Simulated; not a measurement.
Reactions of C$_{3}$H$_{8}$O$_{2}$ (`CC(O)CO`).

Isolated molecules relaxed with PBE0-D4/def2-TZVP; ΔE leaves out vibrations. CBS: MP2 limit from def2 TZ/QZ plus the TZ coupled-cluster correction, frozen cores. This one scheme is used for every species. DFT in def2-TZVPP. B3LYP here is the variant with VWN-RPA as its local correlation; programs differ in this. Triplets are unrestricted, without spin–orbit coupling. One conformer a species, not always the lowest.

```json
{"reaction": "`CC(O)CO` + H₂ → `OCCO` + CH₄", "B3LYP-D4 (eV)": "-0.57", "ωB97M-V (eV)": "-0.53", "ωB97X-V (eV)": "-0.53", "PBE-D4 (eV)": "-0.54", "CCSD(T)/CBS(def2) (eV)": "-0.50"}
{"reaction": "`CC(O)CO` + `C#CN` → `C#CNC` + `OCCO`", "B3LYP-D4 (eV)": "0.42", "ωB97M-V (eV)": "0.49", "ωB97X-V (eV)": "0.46", "PBE-D4 (eV)": "0.43", "CCSD(T)/CBS(def2) (eV)": "0.50"}
{"reaction": "`CC(O)CO` → `[CH2]` (triplet) + `CC(O)O`", "B3LYP-D4 (eV)": "4.11", "ωB97M-V (eV)": "4.22", "ωB97X-V (eV)": "4.31", "PBE-D4 (eV)": "4.24", "CCSD(T)/CBS(def2) (eV)": "4.22"}
{"reaction": "`CC(O)CO` + `CCl` → `CCCl` + `OCCO`", "B3LYP-D4 (eV)": "0.07", "ωB97M-V (eV)": "0.10", "ωB97X-V (eV)": "0.09", "PBE-D4 (eV)": "0.06", "CCSD(T)/CBS(def2) (eV)": "0.10"}
{"reaction": "`CC(O)CO` + H–F → `CC(O)CF` + H₂O", "B3LYP-D4 (eV)": "-0.07", "ωB97M-V (eV)": "-0.05", "ωB97X-V (eV)": "-0.06", "PBE-D4 (eV)": "-0.05", "CCSD(T)/CBS(def2) (eV)": "-0.01"}
```

Largest T1 diagnostic: 0.012, for `C#CN`.

Wall-clock times of runs on species here (2 to 13 atoms): PBE0-D4/def2-TZVPP single point (13 runs), 0.05 to 3.2 s each; B97M-V/def2-TZVPP single point (12 runs), 0.15 to 10 s each; wB97X-V/def2-TZVPP single point (13 runs), 0.15 to 9 s each; PBE0-D4/def2-TZVP vibrational analysis (12 runs), 0.15 s to 2.5 min each. They ran on 2 to 4 threads of various AMD EPYC and Arm Neoverse processors (where recorded). Some hosts were shared, and the program was a development build.
